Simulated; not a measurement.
Two structures, one formula

Two relaxed structures of C2H3S2 (charge +1), singlet (PBE0-D4/def2-TZVP; forces vanish, vibrations not checked).

A:

```
atom    x (Å)    y (Å)    z (Å)
  S1  -1.7889   0.3888  -0.2626
  C2  -0.2694   0.6094   0.3208
  C3   0.7822  -0.3601   0.1156
  S4   0.5431  -1.7364  -0.6921
  H5  -2.2905   1.5508   0.2155
  H6  -0.0483   1.5168   0.8802
  H7   1.7492  -0.0997   0.5447
```

B:

```
7
angstrom
S -2.0118 0.7009 -0.1218
C -0.5982 -0.1424 -0.1791
C 0.3869 -0.8494 -0.0976
S 1.6688 -1.8675 0.1112
H -1.6062 2.0006 -0.1641
H -2.4359 0.6949 -1.4163
H 2.4030 -1.3621 -0.9037
```

Computed with an electronic-structure code (basis: def2-TZVPP); correlated methods freeze the cores. B3LYP uses VWN-RPA correlation.

Task: Which structure is lower at CCSD(T), and by how much? (Judge from chemistry; the value comes from the calculation.)

Result: The calculation gives: A, by 108.3 kJ/mol (electronic energy, against the other). By their contacts, A is C₂H₃S₂ ([S][CH][CH][SH]), total charge +1 and B is C₂H₃S₂ ([SH][C][C][SH2]), total charge +1.

All methods give the same order:

| method | E(B) − E(A) (kJ/mol) |
| --- | --- |
| PBE-D4 | 93.0 |
| r2SCAN-D4 | 89.7 |
| PBE0-D4 | 92.0 |
| B3LYP-D4 | 98.4 |
| wB97M-V | 99.0 |
| HF | 95.8 |
| MP2 | 90.4 |
| CCSD | 102.8 |
| CCSD(T) | 108.3 |

T1 diagnostic: at most 0.020. The restricted Hartree–Fock reference is unstable towards an unrestricted one at one or more of these structures.

Labels in which every atom is bracketed show which atoms are joined, not bond orders.

For scale, one of the runs: CCSD(T)/def2-TZVPP, 188 basis functions, launched by `dft run in.yaml --threads 2 --pin off --events-out ev --progress --plain --max-ram 4352MiB`. Hardware: 2 CPU threads of an Arm Neoverse V2, shared host. Wall time 53 s; peak host memory 1.9 GiB.
